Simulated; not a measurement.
The input, for the program:

```yaml
crystal:
  periodic: [false, false, false]
  atoms:
    - {symbol: F, position_ang: [0.000000, -0.537856, -2.507543]}
    - {symbol: Ge, position_ang: [0.000000, -0.075051, 1.174976]}
    - {symbol: Si, position_ang: [0.000000, 0.490870, -1.276552]}
    - {symbol: H, position_ang: [0.000000, 1.868973, -1.843683]}
basis:
  gaussian: {orbitals: STO-3G}
magnetization: {spin_polarized: false}
hamiltonian: {xc: {name: PBE0}}
correlation: {method: ccsd, electrons: outside_noble_gas}
accuracy: high
scf: {lower_state_search: off}
```

```sh
$ dft run in.yaml --threads 1 --pin off --events-out ev --progress --plain --max-ram 2393MiB
```

Output:

```
these checks for a lower state are left out or cut short: stability, starts, cluster_reference, orbital_swaps, neighbouring_geometries, increment
495 factors; integrals over basis functions are off by at most 2.7e-8 eV
mean field evaluation 1: about -66328.3695 eV, gradient 2.0e1 eV
mean field evaluation 2: about -66328.3576 eV, gradient 2.0e1 eV
mean field evaluation 4: about -66329.0195 eV, gradient 1.5e1 eV
mean field evaluation 8: about -66330.1785 eV, gradient 1.7e-1 eV
mean field evaluation 16: about -66330.1379 eV, gradient 2.4e0 eV
mean field -66330.19006333 eV, -2437.5895246096 hartree, gradient 4.3e-8 eV, S^2 0.000000; 0 other end points of the search recorded, 0 dependent functions left out
20 core orbitals not correlated, not the lowest: weight in the atoms' cores, before any rotation towards them, 0.936 or more for the frozen orbitals, at most 0.014 for the correlated occupied ones
reference -66280.43259049 eV, -2435.7609712098 hartree; 8, 8 occupied and 5, 5 virtual orbitals, 495 factors
second order -3.36015922 eV of doubles, -0.39012686 eV of singles
cycle   1  -3.51798530 eV  change   -8.8e-2 eV  update   1.2e-1
cycle   2  -3.83086501 eV  change   -3.1e-1 eV  update   6.3e-2
cycle   3  -3.99913800 eV  change   -1.7e-1 eV  update   3.7e-2
cycle   4  -4.06473573 eV  change   -6.6e-2 eV  update   2.0e-2
cycle   5  -4.07989879 eV  change   -1.5e-2 eV  update   9.1e-3
...
cycle  21  -4.08135691 eV  change   -2.2e-8 eV  update   4.6e-8
cycle  22  -4.08135551 eV  change    1.4e-6 eV  update   3.0e-7
cycle  23  -4.08135521 eV  change    2.9e-7 eV  update   1.7e-7
cycle  24  -4.08135483 eV  change    3.8e-7 eV  update   8.2e-8
cycle  25  -4.08135483 eV  change    6.3e-9 eV  update   3.5e-8
cycle  26  -4.08135481 eV  change    2.0e-8 eV  update   2.0e-8
cycle  27  -4.08135482 eV  change   -1.7e-8 eV  update   7.5e-9
cycle  28  -4.08135482 eV  change  -7.6e-10 eV  update   3.3e-9
cycle  29  -4.08135482 eV  change   5.6e-10 eV  update   1.8e-9
cycle  30  -4.08135482 eV  change   3.9e-11 eV  update  8.1e-10
WARN: these amplitudes may be one of several solutions (largest doubles amplitude 0.32, level shift 1.21 eV)
Total energy: -66284.51394532 eV, -2435.9109582331 hartree
Checks for a lower state left out: stability, starts, cluster_reference, orbital_swaps, neighbouring_geometries, increment
```

Ran on 1 thread of Arm Neoverse V1, shared host: 2 s wall, 0.08 GiB peak host memory.
